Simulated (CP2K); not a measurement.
# C2H5NS (SMILES [H]/N=C(/C)S) at PBE0/cc-pVDZ

Aim: the energy change on altering one bond length of C2H5NS at PBE0/cc-pVDZ, from 2 runs. 

The results are computed with CP2K 2026.2.

### 1 The molecule

The species is C2H5NS (9 atoms), meant as a singlet with charge 0. SMILES: `[H]/N=C(/C)S`. Geometry: relaxed at PBE0-D4/def2-TZVP. This is one conformer, not always the lowest.

Bond lengths: C1–C2 1.494 Å, C2–N3 1.262 Å, C2–S4 1.781 Å, C1–H5 1.093 Å, C1–H6 1.093 Å, C1–H7 1.089 Å, N3–H8 1.019 Å, S4–H9 1.342 Å. Some angles: C1–C2–N3 121.1°, C1–C2–S4 116.7°, N3–C2–S4 122.2°, C2–C1–H5 110.6°, C2–C1–H6 110.6°, C2–C1–H7 108.9°, C2–N3–H8 112.9°, C2–S4–H9 97.8°, H5–C1–H6 107.8°, H5–C1–H7 109.5°.

### 2 A single-point energy at PBE0/cc-pVDZ

The input, molecule.inp:

```
&FORCE_EVAL
   METHOD QUICKSTEP
   &DFT
      BASIS_SET_FILE_NAME ./cc_pvdz.basis
      POTENTIAL_FILE_NAME POTENTIAL
      &QS
         METHOD GAPW
         EPS_DEFAULT 1.0E-10
      &END QS
      &MGRID
         CUTOFF 280
         REL_CUTOFF 50
         NGRIDS 4
      &END MGRID
      &POISSON
         PERIODIC NONE
         POISSON_SOLVER MULTIPOLE
      &END POISSON
      &SCF
         SCF_GUESS ATOMIC
         EPS_SCF 1.0E-06
         MAX_SCF 50
         &OT
            MINIMIZER CG
            PRECONDITIONER FULL_ALL
         &END OT
         &OUTER_SCF
            EPS_SCF 1.0E-06
            MAX_SCF 8
         &END OUTER_SCF
      &END SCF
      &XC
         &XC_FUNCTIONAL
            &HYB_GGA_XC_PBEH
            &END HYB_GGA_XC_PBEH
         &END XC_FUNCTIONAL
         &HF
            FRACTION 0.25
            &SCREENING
               EPS_SCHWARZ 1.0E-10
            &END SCREENING
            &MEMORY
               MAX_MEMORY 1050
            &END MEMORY
         &END HF
      &END XC
      &PRINT
         &MOMENTS
            PERIODIC F
            REFERENCE COM
            MAX_MOMENT 1
         &END MOMENTS
         &MO_CUBES
            NLUMO 3
            NHOMO -1
            WRITE_CUBE F
         &END MO_CUBES
         &LOWDIN ON
         &END LOWDIN
         &HIRSHFELD OFF
         &END HIRSHFELD
      &END PRINT
   &END DFT
   &SUBSYS
      &CELL
         ABC 9.7 10.9 9.6
         PERIODIC NONE
      &END CELL
      &COORD
         C      0.539700     0.823300    -0.338400
         C     -0.043800    -0.522700    -0.054500
         N      0.371500    -1.552400    -0.654500
         S     -1.341500    -0.591100     1.162800
         H      0.969200     1.255300     0.568800
         H     -0.231300     1.507700    -0.700900
         H      1.316700     0.718700    -1.094000
         H     -0.111800    -2.401800    -0.366400
         H     -1.380200     0.716700     1.459800
      &END COORD
      &TOPOLOGY
         &CENTER_COORDINATES
         &END CENTER_COORDINATES
      &END TOPOLOGY
      &KIND C
         BASIS_SET cc-pVDZ
         POTENTIAL ALL
         LEBEDEV_GRID 194
         RADIAL_GRID 100
      &END KIND
      &KIND N
         BASIS_SET cc-pVDZ
         POTENTIAL ALL
         LEBEDEV_GRID 194
         RADIAL_GRID 100
      &END KIND
      &KIND S
         BASIS_SET cc-pVDZ
         POTENTIAL ALL
         LEBEDEV_GRID 194
         RADIAL_GRID 100
      &END KIND
      &KIND H
         BASIS_SET cc-pVDZ
         POTENTIAL ALL
         LEBEDEV_GRID 194
         RADIAL_GRID 100
      &END KIND
   &END SUBSYS
&END FORCE_EVAL

&GLOBAL
   PROJECT molecule
   RUN_TYPE ENERGY
   PRINT_LEVEL MEDIUM
&END GLOBAL
```

Launch:

```bash
$ OMP_NUM_THREADS=1 cp2k.psmp -i molecule.inp > molecule.out 2>&1
```

Standard output:

```text
CP2K| version string:                                       CP2K version 2026.2
[...]
 GLOBAL| Method name                                                        CP2K
[...]
 GLOBAL| Run type                                                         ENERGY
[...]
 DFT| Spin restricted Kohn-Sham (RKS) calculation                            RKS
 DFT| Multiplicity                                                             1
[...]
 DFT| Charge                                                                   0
[...]
 FUNCTIONAL| HYB_GGA_XC_PBEH:
[...]
 QS| Method:                                                                GAPW
[...]
 QS| Density cutoff [a.u.]:                                                140.0
[...]
 QS| Relative density cutoff [a.u.]:                                        25.0
[...]
                             - Atoms:                                          9
[...]
                             - Spherical basis functions:                     85
[...]
 Number of electrons:                                                         40
[...]
     1 OT CG       0.15E+00    6.7     0.33498544      -510.2299714631 -5.10E+02
[...]
     3 OT CG       0.15E+00    1.1     0.00000050      -531.8623017059 -1.46E-10
  *** SCF run converged in     3 steps ***
[...]
  Overlap energy of the core charge distribution:               0.00000565568198
  Self energy of the core charge distribution:               -285.02093190447408
  Core Hamiltonian energy:                                   -247.88136885843369
  Hartree energy:                                              88.55514943382531
  Exchange-correlation energy:                                -10.18307520382076
  Hartree-Fock Exchange energy:                               -10.94111758892751
[...]
                     Mulliken Population Analysis
 #  Atom  Element  Kind  Atomic population                           Net charge
       1     C        1          6.009123                             -0.009123
       2     C        1          6.164391                             -0.164391
       3     N        2          7.161962                             -0.161962
       4     S        3         16.055468                             -0.055468
       5     H        4          0.931792                              0.068208
       6     H        4          0.932095                              0.067905
       7     H        4          0.932693                              0.067307
       8     H        4          0.905574                              0.094426
       9     H        4          0.906902                              0.093098
 # Total charge                             40.000000                  0.000000
[...]
  Dipole moment [Debye]
    X= -0.4708981E+00 Y=  0.1714383E+01 Z=  0.7927197E+00  Total=      1.9466020
[...]
 HOMO - LUMO gap [eV] :    7.430332
 ENERGY| Total FORCE_EVAL ( QS ) energy [hartree]           -531.862301705871573
[...]
```

Run time: 1.7 min. Hardware: 1 thread of Intel Xeon 6975P-C (Granite Rapids), shared host; peak memory 0.67 GiB.

### 3 The distorted shape

The input, molecule.xyz:

```xyz
9

C      1.188554     0.857500    -0.947054
C      0.605054    -0.488500    -0.663154
N      1.020354    -1.518200    -1.263154
S     -1.341500    -0.591100     1.162800
H      1.618054     1.289500    -0.039854
H      0.417554     1.541900    -1.309554
H      1.965554     0.752900    -1.702654
H      0.537054    -2.367600    -0.975054
H     -1.380200     0.716700     1.459800
```

The input, calc.inp:

```
&GLOBAL
  PROJECT calc
  RUN_TYPE ENERGY
  PRINT_LEVEL MEDIUM
&END GLOBAL

&FORCE_EVAL
  METHOD QUICKSTEP
  &DFT
    BASIS_SET_FILE_NAME ./cc_pvdz.basis
    POTENTIAL_FILE_NAME POTENTIAL
    &QS
      METHOD GAPW
      EPS_DEFAULT 1.0E-10
    &END QS
    # plane-wave cutoff in Ry
    &MGRID
      CUTOFF 280
      REL_CUTOFF 50
      NGRIDS 4
    &END MGRID
    # cluster boundary conditions
    &POISSON
      PERIODIC NONE
      POISSON_SOLVER MULTIPOLE
    &END POISSON
    &SCF
      SCF_GUESS ATOMIC
      EPS_SCF 1.0E-07
      MAX_SCF 80
      ADDED_MOS 10
      &DIAGONALIZATION
        ALGORITHM STANDARD
      &END DIAGONALIZATION
      &MIXING
        METHOD DIRECT_P_MIXING
        ALPHA 0.4
      &END MIXING
    &END SCF
    # functional
    &XC
      &XC_FUNCTIONAL
        &HYB_GGA_XC_PBEH
        &END HYB_GGA_XC_PBEH
      &END XC_FUNCTIONAL
      # exact exchange
      &HF
        FRACTION 0.25
        &SCREENING
          EPS_SCHWARZ 1.0E-10
        &END SCREENING
        &MEMORY
          MAX_MEMORY 1050
        &END MEMORY
      &END HF
    &END XC
    # extra output
    &PRINT
      &MOMENTS
        PERIODIC F
        REFERENCE COM
        MAX_MOMENT 1
      &END MOMENTS
      &MO ON
        ENERGIES T
        OCCUPATION_NUMBERS T
        NDIGITS 6
        &EACH
          QS_SCF 0
        &END EACH
        ADD_LAST NUMERIC
      &END MO
      &LOWDIN ON
      &END LOWDIN
      &HIRSHFELD OFF
      &END HIRSHFELD
    &END PRINT
  &END DFT
  &SUBSYS
    # box in angstrom
    &CELL
      ABC 10.3 10.9 10.2
      PERIODIC NONE
    &END CELL
    &TOPOLOGY
      COORD_FILE_NAME molecule.xyz
      COORD_FILE_FORMAT XYZ
      &CENTER_COORDINATES
      &END CENTER_COORDINATES
    &END TOPOLOGY
    &KIND C
      BASIS_SET cc-pVDZ
      POTENTIAL ALL
      LEBEDEV_GRID 194
      RADIAL_GRID 100
    &END KIND
    &KIND N
      BASIS_SET cc-pVDZ
      POTENTIAL ALL
      LEBEDEV_GRID 194
      RADIAL_GRID 100
    &END KIND
    &KIND S
      BASIS_SET cc-pVDZ
      POTENTIAL ALL
      LEBEDEV_GRID 194
      RADIAL_GRID 100
    &END KIND
    &KIND H
      BASIS_SET cc-pVDZ
      POTENTIAL ALL
      LEBEDEV_GRID 194
      RADIAL_GRID 100
    &END KIND
  &END SUBSYS
&END FORCE_EVAL
```

Launch:

```bash
$ OMP_NUM_THREADS=1 cp2k.psmp calc.inp > calc.out
```

Standard output:

```text
CP2K| version string:                                       CP2K version 2026.2
[...]
 GLOBAL| Method name                                                        CP2K
[...]
 GLOBAL| Run type                                                         ENERGY
[...]
 DFT| Spin restricted Kohn-Sham (RKS) calculation                            RKS
 DFT| Multiplicity                                                             1
[...]
 DFT| Charge                                                                   0
[...]
 FUNCTIONAL| HYB_GGA_XC_PBEH:
[...]
 QS| Method:                                                                GAPW
[...]
 QS| Density cutoff [a.u.]:                                                140.0
[...]
 QS| Relative density cutoff [a.u.]:                                        25.0
[...]
                             - Atoms:                                          9
[...]
                             - Spherical basis functions:                     85
[...]
 Number of electrons:                                                         40
[...]
     1 P_Mix/Diag. 0.40E+00    6.2     1.01547562      -532.2348322910 -5.32E+02
[...]
    19 DIIS/Diag.  0.53E-07    1.3     0.00000005      -531.7851066992  0.00E+00
  *** SCF run converged in    19 steps ***
[...]
  Overlap energy of the core charge distribution:               0.00000563532409
  Self energy of the core charge distribution:               -285.02093190447408
  Core Hamiltonian energy:                                   -248.31049238352190
  Hartree energy:                                              88.97765564485303
  Exchange-correlation energy:                                -10.04804136616420
  Hartree-Fock Exchange energy:                               -10.88620849835248
[...]
                     Mulliken Population Analysis
 #  Atom  Element  Kind  Atomic population                           Net charge
       1     C        1          6.024335                             -0.024335
       2     C        1          6.041417                             -0.041417
       3     N        2          7.113618                             -0.113618
       4     S        3         16.312208                             -0.312208
       5     H        4          0.912236                              0.087764
       6     H        4          0.912716                              0.087284
       7     H        4          0.916623                              0.083377
       8     H        4          0.851773                              0.148227
       9     H        4          0.915074                              0.084926
 # Total charge                             40.000000                 -0.000000
[...]
  Dipole moment [Debye]
    X=  0.1892988E+01 Y=  0.1451525E+01 Z= -0.1503723E+01  Total=      2.8198424
 ENERGY| Total FORCE_EVAL ( QS ) energy [hartree]           -531.785106699151356
[...]
```

It took 32 s on 1 thread of Intel Xeon 6975P-C (Granite Rapids), shared host; peak memory 0.74 GiB.

### 4 What came out

At PBE0/cc-pVDZ:

| quantity | value |
| --- | --- |
| first shape: total energy | -531.86230 Eh |
| first shape: dipole moment | 1.95 D |
| first shape: HOMO energy | -7.16 eV |
| first shape: LUMO energy | 0.27 eV |
| first shape: HOMO–LUMO gap | 7.43 eV |
| distorted shape: total energy | -531.78511 Eh |
| distorted shape: dipole moment | 2.82 D |
| distorted shape: HOMO energy | -6.39 eV |
| distorted shape: LUMO energy | -2.74 eV |
| distorted shape: HOMO–LUMO gap | 3.66 eV |
| energy change with the C2–S4 bond stretched from 1.781 to 2.671 Å | 2.101 eV |

One bond (distorted shape) is far stretched, which a spin-restricted single reference describes badly; a broken-symmetry solution may lie lower. With the C2–S4 bond stretched from 1.781 to 2.671 Å the energy rises by 2.10 eV (48 kcal/mol). The first shape isn't relaxed at this level, so the change isn't measured from a minimum. A restricted reference can't describe the breaking bond well at this length.
